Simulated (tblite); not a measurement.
dihydrogen (H₂), singlet, at the geometry of the source list; GFN1-xTB with ALPB(water) run with tblite.

Here is a job for tblite.
```
$ tblite run mol.xyz --method gfn1 --charge 0 --spin 0 --alpb water --json tblite.json --no-restart

# file mol.xyz
2

H      0.00000000     0.00000000     0.36858300
H      0.00000000     0.00000000    -0.36858300
```

It wrote (shortened):

```
xTB calculator
 | screened Coulomb repulsion
 | Coulomb electrostatics
 |  * isotropic Klopman-Ohno-Mataga-Nishimoto electrostatics
 |  * onsite third-order electrostatics
 | DFT-D3(BJ) dispersion correction
 | Interactions (3)
 | [1] alpb/gbsa reaction field model
 | [2] cds contribution to solvation
 | [3] empirical free energy shift and standard state/solvent correction

halogen bonding energy    0.0000000000000E+00 Eh
repulsion energy          2.3643447651865E-02 Eh
dispersion energy        -3.5418041811979E-05 Eh
interaction energy        3.0496220947929E-03 Eh
number of electrons       2.0000000000000E+00 e
integral cutoff           1.9731147476801E+01 bohr

------------------------------------------------------------
  cycle        total energy    energy error   density error
------------------------------------------------------------
      1     -1.032924262435  -1.0595819E+00   2.3272413E-04
      2     -1.032924262435   8.8817842E-16   1.3963448E-04
      3     -1.032924262435  -6.6613381E-16   6.5331723E-12
------------------------------------------------------------

electronic energy        -1.0595819141400E+00 Eh
total energy             -1.0329242624351E+00 Eh

Post processing:
 | Mayer-Wiberg bond orders

[Info] JSON dump of results written to 'tblite.json'
```
